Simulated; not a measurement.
HgS (P3₂21, No. 154), treated with r²SCAN+rVV10 (PAW).

Numerical settings: plane-wave cutoff 560 eV, 12×12×4 k mesh (along the axes of the cell as run), Fermi–Dirac smearing 0.01 eV, scalar-relativistic PAW data made under PBE.

On both sides of the equilibrium volume: at 23.371 Å³/atom the pressure is 0.51 GPa and the direct gap at Γ 1.615 eV; at 24.325 Å³/atom they are -0.47 GPa and 1.765 eV. The fitted bulk modulus is 24.6 GPa.

Work out the volume deformation potential of this gap and its pressure coefficient, in two ways.

a_V = dE_g/d ln V = (1.765 − 1.615)/ln(24.325/23.371) = 3.75 eV. Since dP = −B d ln V, dE_g/dP = −a_V/B = -152 meV/GPa. Straight from the pressures: (1.615 − 1.765)/(0.51 − (-0.47)) = -153 meV/GPa. At this level and over this range the gap at Γ narrows under pressure.

Spin–orbit coupling is not included.

Note: the bulk modulus comes from volumes at which shape and atoms were relaxed.

The program is an electronic-structure code.
